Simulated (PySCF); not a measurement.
Compound: [Mn(CN)4]2-, C4MnN4 (charge -2 and sextet state).
Bonds: N1–C2 (triple), C2–Mn3, Mn3–C4, C4–N5 (triple), Mn3–C6, C6–N7 (triple), Mn3–C8, C8–N9 (triple).

Identity: [Mn(CN)4]2- (`N#[C-]->[Mn+2](<-[C-]#N)(<-[C-]#N)<-[C-]#N`) [sextet] (charge -2).

Computed, not measured: UKS PBE0, IGLO-III on C N, def2-TZVP with uncontracted s and p shells and three added tight s functions on Mn, non-relativistic, mean-field spin-orbit, GIAO (PySCF). Isolated species at its PBE0-D3(BJ)/def2-SVP geometry, gas phase. Whether so highly charged an anion holds all its electrons in the gas phase wasn't checked; a finite basis holds them in any case. The ion is multiply charged and computed without counter-ions or solvent. Stability of the SCF solution: not tested.

(1) Break the g tensor into its mass correction, gauge correction and orbital-Zeeman/spin–orbit terms.

(2) Average each term over the three axes. Which is largest in size?

(3) At 9.512 GHz, how far is the centre of the isotropic spectrum from where a free electron (g = 2.002319) resonates, zero-field splitting left aside?

Results:

(1) 
```tsv
Δg (ppm)	1	2	3
relativistic mass correction	-651	-651	-651
gauge correction	61	61	61
orbital Zeeman/spin–orbit	-284	-283	-281
total	-874	-874	-871
```

So g = 2.00145, 2.00145, 2.00145 and g_iso = 2.00145; the tensor is isotropic within 60 ppm.  With S = 5/2 there is also a zero-field splitting, D = +0.003 cm⁻¹, to set against the quantum of 0.317 cm⁻¹ at 9.5 GHz. D holds a second-order spin–orbit term with van Wüllen's prefactor; DFT values of D for metal centres are rough and can miss the sign.

(2) The mass correction -651, the orbital-Zeeman/spin–orbit term -283 and the gauge correction 61 ppm, for a total of -873 ppm. The mass correction is the largest in size. The mass correction is the same along every axis, so the anisotropy comes from the other two: their spans along these axes are 0 (gauge) and 3 ppm (orbital Zeeman/spin–orbit).

(3) B = hν/(g μB) with μB/h = 13.99624 MHz/mT gives 339.41 mT for the free electron and 339.56 mT at g_iso, 0.15 mT higher.

Largest spin populations (Mulliken): Mn3 (+4.99), N7 (+0.07), N1 (+0.07) and N9 (+0.07). No atom but Mn3 exceeds +0.15.

The HOMO–LUMO gaps are 7.81 eV among the α and 7.86 eV among the β orbitals.

The PySCF run behind this (9 atoms in its input) needed 9.4 min of wall time on one thread of AMD EPYC 9R45, with a peak memory of 1.1 GiB. The host was shared with other jobs, which can slow a run.
